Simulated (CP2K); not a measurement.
# PM3 run of [BF2]+ (SMILES F[B+]F), part 2 of 2

CP2K 2026.2. Earlier steps stand in the parts before.

**3. Doublet [BF2]2+ at the same level**

The input, mol.inp:

```
&GLOBAL
  PROJECT mol
  RUN_TYPE ENERGY
  PRINT_LEVEL MEDIUM
&END GLOBAL

&FORCE_EVAL
  METHOD QS
  &DFT
    CHARGE 2
    MULTIPLICITY 2
    UKS T
    # Quickstep
    &QS
      METHOD PM3
      EPS_DEFAULT 1.0E-10
      &SE
        &COULOMB
          CUTOFF [angstrom] 50
          RC_RANGE [angstrom] 0
        &END COULOMB
        &EXCHANGE
          CUTOFF [angstrom] 50
          RC_RANGE [angstrom] 0
        &END EXCHANGE
      &END SE
    &END QS
    # no periodic images
    &POISSON
      PERIODIC NONE
      POISSON_SOLVER ANALYTIC
    &END POISSON
    &SCF
      SCF_GUESS ATOMIC
      EPS_SCF 1.0E-06
      MAX_SCF 50
      &OT
        MINIMIZER DIIS
        PRECONDITIONER FULL_SINGLE_INVERSE
      &END OT
      &OUTER_SCF
        EPS_SCF 1.0E-06
        MAX_SCF 5
      &END OUTER_SCF
    &END SCF
    # extra output
    &PRINT
      &MOMENTS
        PERIODIC F
        REFERENCE COM
        MAX_MOMENT 1
      &END MOMENTS
      &MO_CUBES
        NLUMO 1
        NHOMO -1
        WRITE_CUBE F
      &END MO_CUBES
      &HIRSHFELD OFF
      &END HIRSHFELD
    &END PRINT
  &END DFT
  # structure
  &SUBSYS
    # box in angstrom
    &CELL
      ABC 12.7 14.3 12.6
      PERIODIC NONE
    &END CELL
    &COORD
      UNIT bohr
      F      0.6230616     2.1552704     0.5814687
      B      0.0000000     0.0000000     0.0000000
      F     -0.6230805    -2.1552704    -0.5814687
    &END COORD
    &TOPOLOGY
      &CENTER_COORDINATES
      &END CENTER_COORDINATES
    &END TOPOLOGY
  &END SUBSYS
&END FORCE_EVAL
```

The run is started by

```bash
$ OMP_NUM_THREADS=1 cp2k.psmp mol.inp > mol.out
```

The program printed:

```text
CP2K| version string:                                       CP2K version 2026.2
 CP2K| Input file name                                                   mol.inp

 GLOBAL| Basis set file name                                           BASIS_SET
 GLOBAL| Potential file name                                           POTENTIAL
 GLOBAL| Coordinate file name                                      __STD_INPUT__
 GLOBAL| Method name                                                        CP2K
 GLOBAL| Project name                                                        mol
 GLOBAL| Run type                                                         ENERGY
 GLOBAL| FFT library                                                       FFTW3
 GLOBAL| Diagonalization library                                       ScaLAPACK
 GLOBAL| Global print level                                               MEDIUM
 GLOBAL| Total number of message passing processes                             1
 GLOBAL| Number of threads for this process                                    1
 GLOBAL| CPU model name                                                  UNKNOWN

 CELL| Volume [angstrom^3]:                                          2288.286000
 CELL| Vector a [angstrom]:      12.700     0.000     0.000   |a| =    12.700000
 CELL| Vector b [angstrom]:       0.000    14.300     0.000   |b| =    14.300000
 CELL| Vector c [angstrom]:       0.000     0.000    12.600   |c| =    12.600000
 CELL| Angle (b,c), alpha [degree]:                                    90.000000
 CELL| Angle (a,c), beta  [degree]:                                    90.000000
 CELL| Angle (a,b), gamma [degree]:                                    90.000000
 CELL| Numerically orthorhombic:                                             YES
 CELL| Periodicity                                                          NONE

 GENERATE|  Preliminary Number of Bonds generated:                             0
 GENERATE|  Achieved consistency in connectivity generation.

                                   2008 - 2015

 SEMIEMPIRICAL|                             Coulomb Integral cutoff/taper values
 SEMIEMPIRICAL| Cutoff [a.u.]                                             94.486
 SEMIEMPIRICAL| Taper  [a.u.]                                             94.486
 SEMIEMPIRICAL| Range  [a.u.]                                              0.000

 SEMIEMPIRICAL|                            Exchange Integral cutoff/taper values
 SEMIEMPIRICAL| Cutoff [a.u.]                                             94.486
 SEMIEMPIRICAL| Taper  [a.u.]                                             94.486
 SEMIEMPIRICAL| Range  [a.u.]                                              0.000

 ATOMIC KIND INFORMATION

  1. Atomic kind: F                                     Number of atoms:       2

     Orbital Basis Set                                           Fluorine_STO-6G

       Number of orbital shell sets:                                           2
       Number of orbital shells:                                               2
       Number of primitive Cartesian functions:                               12
       Number of Cartesian basis functions:                                    4
       Number of spherical basis functions:                                    4
       Norm type:                                                              2

     AE Potential information for                                       Fluorine
       Gaussian exponent of the core charge distribution:               3.858025
       Electronic configuration (s p d ...):                       2   5   0   0

  2. Atomic kind: B                                     Number of atoms:       1

     Orbital Basis Set                                              Boron_STO-6G

       Number of orbital shell sets:                                           2
       Number of orbital shells:                                               2
       Number of primitive Cartesian functions:                               12
       Number of Cartesian basis functions:                                    4
       Number of spherical basis functions:                                    4
       Norm type:                                                              2

     AE Potential information for                                          Boron
       Gaussian exponent of the core charge distribution:               2.974420
       Electronic configuration (s p d ...):                       2   1   0   0

 MOLECULE KIND INFORMATION

 All atoms are their own molecule, skipping detailed information

 TOTAL NUMBERS AND MAXIMUM NUMBERS

  Total number of            - Atomic kinds:                                   2
                             - Atoms:                                          3
                             - Shell sets:                                     6
                             - Shells:                                         6
                             - Primitive Cartesian functions:                 36
                             - Cartesian basis functions:                     12
                             - Spherical basis functions:                     12

  Maximum angular momentum of the orbital basis functions:                     1

 MODULE QUICKSTEP: ATOMIC COORDINATES IN ANGSTROM

   Atom Kind Element         X             Y             Z       Z(eff)     Mass
      1    1 F     9      6.679715      8.290520      6.607700   7.0000  18.9984
      2    2 B     5      6.350005      7.150000      6.300000   3.0000  10.8110
      3    1 F     9      6.020285      6.009480      5.992300   7.0000  18.9984

 SCF PARAMETERS         Density guess:                                    ATOMIC
                        --------------------------------------------------------
                        max_scf:                                              50
                        max_scf_history:                                       0
                        max_diis:                                              4
                        --------------------------------------------------------
                        eps_scf:                                        1.00E-06
                        eps_scf_history:                                0.00E+00
                        eps_diis:                                       0.00E+00
                        eps_eigval:                                     1.00E-05
                        --------------------------------------------------------
                        level_shift [a.u.]:                             0.000000
                        --------------------------------------------------------
                        Outer loop SCF in use
                        No variables optimised in outer loop
                        eps_scf                                         1.00E-06
                        max_scf                                                5
                        No outer loop optimization
                        step_size                                       5.00E-01

 PW_GRID| Information for grid number                                          1
 PW_GRID| Cutoff [a.u.]                                                      1.0
 PW_GRID| spherical cutoff:                                                   NO
 PW_GRID|   Bounds   1             -6       5                Points:          12
 PW_GRID|   Bounds   2             -7       7                Points:          15
 PW_GRID|   Bounds   3             -6       5                Points:          12
 PW_GRID| Volume element (a.u.^3)   7.149         Volume (a.u.^3)     15442.1195
 PW_GRID| Grid span                                                    FULLSPACE

 POISSON| Solver                                                        ANALYTIC
 POISSON| Periodicity                                                       NONE

 Extrapolation method: initial_guess

 Spin 1

 Number of electrons:                                                          8
 Number of occupied orbitals:                                                  8
 Number of molecular orbitals:                                                 8

 Spin 2

 Number of electrons:                                                          7
 Number of occupied orbitals:                                                  7
 Number of molecular orbitals:                                                 7

 Number of orbital functions:                                                 12
 Number of independent orbital functions:                                     12

 SCF WAVEFUNCTION OPTIMIZATION

  ----------------------------------- OT ---------------------------------------
  Minimizer      : DIIS                : direct inversion
                                         in the iterative subspace
                                         using   7 DIIS vectors
                                         safer DIIS on
  Preconditioner : FULL_SINGLE_INVERSE : inversion of
                                         H + eS - 2*(Sc)(c^T*H*c+const)(Sc)^T
  Precond_solver : DEFAULT
  stepsize       :    0.08000000                  energy_gap     :    0.08000000
  eps_taylor     :   0.10000E-15                  max_taylor     :             4
  ----------------------------------- OT ---------------------------------------

  Step     Update method      Time    Convergence         Total energy    Change
  ------------------------------------------------------------------------------
     1 OT DIIS     0.80E-01    0.0     0.23289805       -31.6593985521 -3.17E+01
     2 OT DIIS     0.80E-01    0.0     0.20993198       -32.4273927543 -7.68E-01
     3 OT DIIS     0.80E-01    0.0     0.14011598       -32.9729666318 -5.46E-01
     4 OT DIIS     0.80E-01    0.0     0.11509628       -33.0083704311 -3.54E-02
     5 OT DIIS     0.80E-01    0.0     0.11883038       -33.2034079542 -1.95E-01
     6 OT DIIS     0.80E-01    0.0     0.12734881       -33.2039031970 -4.95E-04
     7 OT DIIS     0.80E-01    0.0     0.02968974       -33.3202387514 -1.16E-01
     8 OT DIIS     0.80E-01    0.0     0.05221289       -33.3250741898 -4.84E-03
     9 OT DIIS     0.80E-01    0.0     0.04780626       -33.3336160925 -8.54E-03
    10 OT DIIS     0.80E-01    0.0     0.00918639       -33.3535350115 -1.99E-02
    11 OT DIIS     0.80E-01    0.0     0.00765642       -33.3576843920 -4.15E-03
    12 OT DIIS     0.80E-01    0.0     0.00410764       -33.3594323582 -1.75E-03
    13 OT DIIS     0.80E-01    0.0     0.00318223       -33.3601327603 -7.00E-04
    14 OT DIIS     0.80E-01    0.0     0.00260561       -33.3605738084 -4.41E-04
    15 OT DIIS     0.80E-01    0.0     0.00234423       -33.3608466048 -2.73E-04
    16 OT DIIS     0.80E-01    0.0     0.00222961       -33.3610650638 -2.18E-04
    17 OT DIIS     0.80E-01    0.0     0.00214877       -33.3612922734 -2.27E-04
    18 OT DIIS     0.80E-01    0.0     0.00209948       -33.3615990371 -3.07E-04
    19 OT DIIS     0.80E-01    0.0     0.00208500       -33.3617606157 -1.62E-04
    20 OT SD       0.80E-01    0.0     0.00207795       -33.3620372967 -2.77E-04
    21 OT DIIS     0.80E-01    0.0     0.00207806       -33.3620994739 -6.22E-05
    22 OT SD       0.80E-01    0.0     0.00207872       -33.3621028853 -3.41E-06
    23 OT SD       0.80E-01    0.0     0.00207888       -33.3621651096 -6.22E-05
    24 OT SD       0.80E-01    0.0     0.00207925       -33.3622273479 -6.22E-05
    25 OT SD       0.80E-01    0.0     0.00207965       -33.3622896089 -6.23E-05
    26 OT DIIS     0.80E-01    0.0     0.00208002       -33.3623518936 -6.23E-05
    27 OT SD       0.80E-01    0.0     0.00209832       -33.3635092562 -1.16E-03
    28 OT SD       0.80E-01    0.0     0.00208752       -33.3635724745 -6.32E-05
    29 OT DIIS     0.80E-01    0.0     0.00208012       -33.3636351068 -6.26E-05
    30 OT SD       0.80E-01    0.0     0.00196957       -33.3663531010 -2.72E-03
    31 OT DIIS     0.80E-01    0.0     0.00186708       -33.3664071753 -5.41E-05
    32 OT DIIS     0.80E-01    0.0     0.00184722       -33.3668553294 -4.48E-04
    33 OT DIIS     0.80E-01    0.0     0.00683458       -33.3674910071 -6.36E-04
    34 OT DIIS     0.80E-01    0.0     0.00368914       -33.3652776359  2.21E-03
    35 OT DIIS     0.80E-01    0.0     0.00211837       -33.3678362998 -2.56E-03
    36 OT DIIS     0.80E-01    0.0     0.00264630       -33.3680675723 -2.31E-04
    37 OT SD       0.80E-01    0.0     0.00089076       -33.3689695877 -9.02E-04
    38 OT SD       0.80E-01    0.0     0.00075691       -33.3689798952 -1.03E-05
    39 OT DIIS     0.80E-01    0.0     0.00069831       -33.3689877936 -7.90E-06
    40 OT DIIS     0.80E-01    0.0     0.00051302       -33.3691199699 -1.32E-04
    41 OT DIIS     0.80E-01    0.0     0.00045868       -33.3692289716 -1.09E-04
    42 OT DIIS     0.80E-01    0.0     0.00051670       -33.3692022802  2.67E-05
    43 OT DIIS     0.80E-01    0.0     0.00018525       -33.3692373930 -3.51E-05
    44 OT DIIS     0.80E-01    0.0     0.00013292       -33.3692409664 -3.57E-06
    45 OT DIIS     0.80E-01    0.0     0.00009320       -33.3692418872 -9.21E-07
    46 OT DIIS     0.80E-01    0.0     0.00006499       -33.3692425766 -6.89E-07
    47 OT DIIS     0.80E-01    0.0     0.00004685       -33.3692428238 -2.47E-07
    48 OT DIIS     0.80E-01    0.0     0.00003947       -33.3692429054 -8.16E-08
    49 OT DIIS     0.80E-01    0.0     0.00002945       -33.3692429294 -2.40E-08
    50 OT DIIS     0.80E-01    0.0     0.00001892       -33.3692430565 -1.27E-07

  Leaving inner SCF loop after reaching    50 steps.

  Core-core repulsion energy [eV]:                            584.04263783811962
  Core Hamiltonian energy [eV]:                             -1507.06082195944737
  Two-electron integral energy [eV]:                           29.98980461573158
  Electronic energy [eV]:                                   -1492.06591965158145

  Total energy [eV]:                                         -908.02328181346184

  Atomic reference energy [eV]:                               934.66697520741934
  Heat of formation [kcal/mol]:                               614.41821461004793

  outer SCF iter =    1 RMS gradient =   0.19E-04 energy =        -33.3692430565

  ----------------------------------- OT ---------------------------------------
  Minimizer      : DIIS                : direct inversion
                                         in the iterative subspace
                                         using   7 DIIS vectors
                                         safer DIIS on
  Preconditioner : FULL_SINGLE_INVERSE : inversion of
                                         H + eS - 2*(Sc)(c^T*H*c+const)(Sc)^T
  Precond_solver : DEFAULT
  stepsize       :    0.08000000                  energy_gap     :    0.08000000
  eps_taylor     :   0.10000E-15                  max_taylor     :             4
  ----------------------------------- OT ---------------------------------------

  Step     Update method      Time    Convergence         Total energy    Change
  ------------------------------------------------------------------------------
     1 OT DIIS     0.80E-01    0.0     0.00001216       -33.3692431117 -5.52E-08
     2 OT DIIS     0.80E-01    0.0     0.00001150       -33.3692431138 -2.07E-09
     3 OT DIIS     0.80E-01    0.0     0.00000745       -33.3692431287 -1.50E-08
     4 OT DIIS     0.80E-01    0.0     0.00000557       -33.3692431404 -1.17E-08
     5 OT DIIS     0.80E-01    0.0     0.00000426       -33.3692431498 -9.32E-09
     6 OT DIIS     0.80E-01    0.0     0.00000333       -33.3692431563 -6.55E-09
     7 OT DIIS     0.80E-01    0.0     0.00000317       -33.3692431573 -9.80E-10
     8 OT DIIS     0.80E-01    0.0     0.00000219       -33.3692431628 -5.53E-09
     9 OT DIIS     0.80E-01    0.0     0.00000109       -33.3692431644 -1.60E-09
    10 OT DIIS     0.80E-01    0.0     0.00000105       -33.3692431645 -4.05E-11
    11 OT DIIS     0.80E-01    0.0     0.00000081       -33.3692431647 -2.40E-10

  *** SCF run converged in    11 steps ***

  Core-core repulsion energy [eV]:                            584.04263783811962
  Core Hamiltonian energy [eV]:                             -1507.05893156289949
  Two-electron integral energy [eV]:                           29.98601793372388
  Electronic energy [eV]:                                   -1492.06592259603758

  Total energy [eV]:                                         -908.02328475791796

  Atomic reference energy [eV]:                               934.66697520741934
  Heat of formation [kcal/mol]:                               614.41814670927079

  outer SCF iter =    2 RMS gradient =   0.81E-06 energy =        -33.3692431647
  outer SCF loop converged in   2 iterations or   61 steps

 POPULATION ANALYSIS

 # Atom  Element  Kind  Atomic population (alpha,beta)   Net charge  Spin moment
      1     F        1           3.675191     2.810298     0.514512     0.864893
      3     F        1           3.520166     3.306178     0.173656     0.213987
      2     B        2           0.804644     0.883524     1.311832    -0.078880
 # Total charge and spin         8.000000     7.000000     2.000000

 SE_DIPOLE| Dipole type                                             non-periodic
 SE_DIPOLE| Moment [a.u.]          -0.25216797      -0.87233240      -0.23533930
 SE_DIPOLE| Moment [Debye]         -0.64094698      -2.21724759      -0.59817278
 SE_DIPOLE| Derivative [a.u.]       0.00000000       0.00000000       0.00000000

 *** WARNING in qs_scf_post_se.F:140 :: Printing of MO cube files not ***
 *** implemented for Semi-Empirical method.                           ***

 ENERGY| Total FORCE_EVAL ( QS ) energy [hartree]            -33.369243164718334

 MEMORY| Estimated peak process memory [MiB]                                 139

 -------------------------------------------------------------------------------
 ----                             MULTIGRID INFO                            ----
 -------------------------------------------------------------------------------
 total grid count     :           600              cutoff [a.u.]            1.00

 -------------------------------------------------------------------------------
 -                                                                             -
 -                                T I M I N G                                  -
 -                                                                             -
 -------------------------------------------------------------------------------
 SUBROUTINE                       CALLS  ASD         SELF TIME        TOTAL TIME
                                MAXIMUM       AVERAGE  MAXIMUM  AVERAGE  MAXIMUM
 CP2K                                 1  1.0    0.003    0.003    0.850    0.850
 qs_energies                          1  2.0    0.000    0.000    0.843    0.843
 scf_env_do_scf                       1  3.0    0.000    0.000    0.839    0.839
 scf_env_do_scf_inner_loop           61  4.0    0.004    0.004    0.823    0.823
 qs_scf_new_mos                      61  5.0    0.000    0.000    0.759    0.759
 qs_scf_loop_do_ot                   61  6.0    0.000    0.000    0.759    0.759
 ot_scf_mini                         61  7.0    0.001    0.001    0.724    0.724
 dbcsr_multiply_generic            2443 10.2    0.042    0.042    0.652    0.652
 ot_mini                             61  8.0    0.000    0.000    0.496    0.496
 qs_ot_get_derivative               122  9.0    0.001    0.001    0.411    0.411
 qs_ot_get_derivative_diag           98 10.0    0.001    0.001    0.274    0.274
 make_m2s                          4886 11.2    0.020    0.020    0.266    0.266
 multiply_cannon                   2443 11.2    0.118    0.118    0.187    0.187
 qs_ot_get_p                        126  7.9    0.000    0.000    0.161    0.161
 make_images                       4886 12.2    0.052    0.052    0.141    0.141
 -------------------------------------------------------------------------------

 -------------------------------------------------------------------------------
```

It took 1.1 s on 1 thread of Arm Neoverse V1, shared host.

**4. Results**

What follows sums up all 2 parts.

Level: PM3.

| quantity | value |
| --- | --- |
| singlet [BF2]+: total energy | -34.22002 Eh |
| singlet [BF2]+: heat of formation | 80.5 kcal/mol |
| doublet [BF2]2+: total energy | -33.36924 Eh |
| doublet [BF2]2+: heat of formation | 614.4 kcal/mol |
| vertical ionisation energy (to the doublet dication) | 23.151 eV |

**Reading.** Removing an electron at fixed nuclei costs 23.15 eV (2234 kJ/mol).
